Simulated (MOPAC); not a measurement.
**AlNH6 (SMILES [NH3+][AlH3-]) at AM1**

Wanted: a structure relaxation of AlNH6. 

The calculation is run with MOPAC 23.2.5.

10 further runs of the same task are left out: 1 that didn't finish, 9 set aside as unsound or not needed.

## Step 1: The structure to begin with

AlNH6: 8 atoms, total charge 0, spin state singlet. As SMILES, `[NH3+][AlH3-]`. All atoms were displaced at random from a relaxed shape. The run starts from this shape.

Bond lengths: N1–Al2 2.070 Å, N1–H3 1.023 Å, N1–H4 1.030 Å, N1–H5 1.010 Å, Al2–H6 1.617 Å, Al2–H7 1.595 Å, Al2–H8 1.592 Å. Some angles: N1–Al2–H6 98.9°, N1–Al2–H7 99.2°, N1–Al2–H8 99.1°, Al2–N1–H3 109.7°, Al2–N1–H4 112.2°, Al2–N1–H5 111.3°, H6–Al2–H7 116.8°, H6–Al2–H8 118.3°, H7–Al2–H8 117.6°, H3–N1–H4 106.7°.

## Step 2: A structure relaxation at AM1

The input, job.mop:

```
AM1 CYCLES=300 DISP GRADIENTS BONDS GNORM=0.01 THREADS=1 AUX(PRECISION=6)
AM1 optimise

N     -0.282297    -0.110117    -0.949708
Al     0.341058     0.079575     1.015561
H      0.224239     0.556457    -1.537801
H     -1.284525     0.099398    -1.061570
H     -0.114909    -1.043261    -1.298583
H     -0.039067     1.633704     1.249471
H      1.887798    -0.261363     0.826416
H     -0.582971    -1.031845     1.682132
```

Run with:

```sh
$ mopac job.mop
```

job.out:

```text
MOPAC v23.2.5
AM1 CALCULATION RESULTS
[...]
 *  GNORM      - EXIT WHEN GRADIENT NORM DROPS BELOW 0.010
[...]
           Empirical Formula: H6 N Al  =     8 atoms
      MOLECULAR POINT GROUP   :   C1
[...]
 CYCLE:     1 TIME:   0.008 TIME LEFT:  2.00D  GRAD.:    86.791 HEAT: -13.40034
[...]
 CYCLE:    25 TIME:   0.000 TIME LEFT:  2.00D  GRAD.:     0.008 HEAT: -32.86526
[...]
     SCF FIELD WAS ACHIEVED
[...]
                              SUM =        -32.86526 KCAL/MOL = FINAL HEAT OF FORMATION
          TOTAL ENERGY            =       -340.53559 EV
          ELECTRONIC ENERGY       =       -869.09688 EV
          CORE-CORE REPULSION     =        528.56129 EV
          COSMO AREA              =         90.88 SQUARE ANGSTROMS
          COSMO VOLUME            =         76.24 CUBIC ANGSTROMS
          GRADIENT NORM           =          0.00805          =       0.00285 PER ATOM
          IONIZATION POTENTIAL    =         10.264701 EV
          HOMO LUMO ENERGIES (EV) =        -10.265  0.785
          NO. OF FILLED LEVELS    =          7
          MOLECULAR WEIGHT        =         47.0356         POINT GROUP:  C3v
[...]
                             CARTESIAN COORDINATES
   1    N       -0.247593076    -0.094088409    -0.851362621
   2   Al        0.297408973     0.070521508     0.878549626
   3    H        0.252448070     0.551383198    -1.451704595
   4    H       -1.238252837     0.100929166    -0.938820339
   5    H       -0.082147040    -1.032996861    -1.195092435
   6    H        0.008562787     1.443324340     1.264776133
   7    H        1.722400953    -0.223656737     0.883399884
   8    H       -0.475979042    -0.898802819     1.639782832
           Empirical Formula: H6 N Al  =     8 atoms
      MOLECULAR POINT GROUP   :   C3v
[...]
              NET ATOMIC CHARGES AND DIPOLE CONTRIBUTIONS
  ATOM NO.   TYPE          CHARGE      No. of ELECS.   s-Pop       p-Pop
    1          N          -0.110707        5.1107     1.44374     3.66697
    2         Al          -0.430183        3.4302     1.04388     2.38630
    3          H           0.195216        0.8048     0.80478
    4          H           0.195225        0.8048     0.80477
    5          H           0.195222        0.8048     0.80478
    6          H          -0.014905        1.0149     1.01491
    7          H          -0.014912        1.0149     1.01491
    8          H          -0.014956        1.0150     1.01496
 DIPOLE           X         Y         Z       TOTAL
 POINT-CHG.    -1.574    -0.475    -4.996     5.260
 HYBRID        -0.420    -0.127    -1.334     1.404
 SUM           -1.994    -0.602    -6.330     6.664
[...]
 * JOB ENDED NORMALLY *
[...]
```

Run time: 0.06 s. Hardware: 1 thread of Arm Neoverse N1, shared host.

Step by step:

| step | energy from the first frame kept (eV) | largest force (eV/Å) |
| --- | --- | --- |
| 0 | 0.0000 | 2.1072 |
| 1 | -0.3597 | 2.4912 |
| 2 | -0.6901 | 2.1101 |
| 3 | -0.7409 | 2.8390 |
| 4 | -0.7722 | 2.4595 |
| 5 | -0.7960 | 1.7694 |
| 6 | -0.8308 | 0.7760 |
| 7 | -0.8375 | 0.3808 |
| 8 | -0.8399 | 0.1076 |
| 9 | -0.8412 | 0.0882 |
| 10 | -0.8426 | 0.1217 |
| 11 | -0.8433 | 0.0889 |
| 12 | -0.8439 | 0.0621 |
| 13 | -0.8440 | 0.0289 |
| 14 | -0.8441 | 0.0183 |
| 15 | -0.8441 | 0.0047 |
| 16 | -0.8441 | 0.0037 |
| 17 | -0.8441 | 0.0036 |
| 18 | -0.8441 | 0.0013 |
| 19 | -0.8441 | 0.0008 |
| 20 | -0.8441 | 0.0007 |
| 21 | -0.8441 | 0.0006 |
| 22 | -0.8441 | 0.0004 |
| 23 | -0.8441 | 0.0003 |
| 24 | -0.8441 | 0.0002 |

After the run. Bond lengths: N1–Al2 1.821 Å, N1–H3 1.013 Å, N1–H4 1.013 Å, N1–H5 1.013 Å, Al2–H6 1.455 Å, Al2–H7 1.455 Å, Al2–H8 1.455 Å. Some angles: N1–Al2–H6 106.1°, N1–Al2–H7 106.1°, N1–Al2–H8 106.1°, Al2–N1–H3 110.9°, Al2–N1–H4 110.9°, Al2–N1–H5 110.9°, H6–Al2–H7 112.6°, H6–Al2–H8 112.6°, H7–Al2–H8 112.6°, H3–N1–H4 108.0°.

## Step 3: Summary of results

Level: AM1.

| quantity | value |
| --- | --- |
| total energy at the end | -12.51445 Eh |
| dipole moment | 6.66 D |
| HOMO energy | -10.27 eV |
| LUMO energy | 0.79 eV |
| HOMO–LUMO gap | 11.05 eV |
| heat of formation | -32.9 kcal/mol |

At the final geometry: Bond lengths: N1–Al2 1.821 Å, N1–H3 1.013 Å, N1–H4 1.013 Å, N1–H5 1.013 Å, Al2–H6 1.455 Å, Al2–H7 1.455 Å, Al2–H8 1.455 Å. Some angles: N1–Al2–H6 106.1°, N1–Al2–H7 106.1°, N1–Al2–H8 106.1°, Al2–N1–H3 110.9°, Al2–N1–H4 110.9°, Al2–N1–H5 110.9°, H6–Al2–H7 112.6°, H6–Al2–H8 112.6°, H7–Al2–H8 112.6°, H3–N1–H4 108.0°. The optimisation took 24 steps and changed the energy by -0.844 eV.
